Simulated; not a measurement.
A run for the program: R-PBE0/def2-TZVPPD on H2S (SMILES S) with ghost functions, monomers drawn apart or pushed together. Files ending in .json are basis or fitting sets from the Basis Set Exchange.

Input:
```yaml
crystal:
  periodic: [false, false, false]
  atoms:
    - {symbol: S, position_ang: [0.11707214, -0.62044738, 0.19740103]}
    - {symbol: H, position_ang: [0.56597115, 0.62354368, -0.03293470]}
    - {symbol: H, position_ang: [-1.16582462, -0.24740611, 0.06577021]}
basis:
  gaussian:
    orbitals: def2-TZVPPD.json
    ghost_atoms:
      - {symbol: Si, position_ang: [1.28329346, 0.53626850, 6.56851587]}
      - {symbol: Si, position_ang: [-0.95630803, 1.23558979, 6.41204406]}
      - {symbol: H, position_ang: [2.13058038, 1.25453695, 5.58678299]}
      - {symbol: H, position_ang: [1.40087693, -0.92060516, 6.32823001]}
      - {symbol: H, position_ang: [1.81253248, 0.82759606, 7.92565891]}
      - {symbol: H, position_ang: [-1.44456334, 1.70391600, 7.73449100]}
      - {symbol: H, position_ang: [-1.83517344, 0.12873862, 5.96573726]}
      - {symbol: H, position_ang: [-1.09265112, 2.35980329, 5.45379092]}
hamiltonian:
  xc: {name: PBE0}
scf: {lower_state_search: off}
```

Question: What total energy does the run end on?

Answer: -399.2635 hartree.
